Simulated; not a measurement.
Breaking the C1–Si2 bond in CH6Si (SMILES C[SiH3]) (multiplicity 1 held, fragments rigid). Energies count from the point at 1.876 Å.
Geometry at that point (charge 0, multiplicity 1):
```xyz
8

C     -1.23649    -0.11630     0.01880
Si     0.63119     0.05937    -0.00960
H     -1.68363     0.59556     0.71505
H     -1.52802    -1.12126     0.32947
H     -1.65960     0.06753    -0.97046
H      1.02085     1.42678    -0.43242
H      1.23270    -0.91039    -0.95733
H      1.19998    -0.19156     1.33724
```

R- and RO- levels are restricted; in cc, def2 and unpolarised 6-31G sets they are followed outwards from rest. U- levels take the lowest unrestricted solution at each point, which mixes spins at long bonds. Curves can end on different states.

Programs: an electronic-structure code (Gaussian basis) for Hartree–Fock, density functionals and correlated methods.

Question: One of these levels gives 5.336 eV for the energy at R = 6.004 Å. Which one is it?
A. R-B3LYP/cc-pV(T+d)Z
B. U-HF/cc-pV(T+d)Z
C. R-wB97X-V/cc-pV(T+d)Z
D. R-PBE/cc-pV(T+d)Z

Answer: D, R-PBE/cc-pV(T+d)Z. The others give 3.252 (U-HF/cc-pV(T+d)Z), 5.815 (R-B3LYP/cc-pV(T+d)Z), 7.519 (R-wB97X-V/cc-pV(T+d)Z)

Doubts at one or more of the structures used: a spin-contaminated determinant (U-HF/cc-pV(T+d)Z); a restricted determinant that unrestricted orbitals would lower (R-PBE/cc-pV(T+d)Z, R-B3LYP/cc-pV(T+d)Z, R-wB97X-V/cc-pV(T+d)Z).

The program is a quantum-chemistry and plane-wave code.
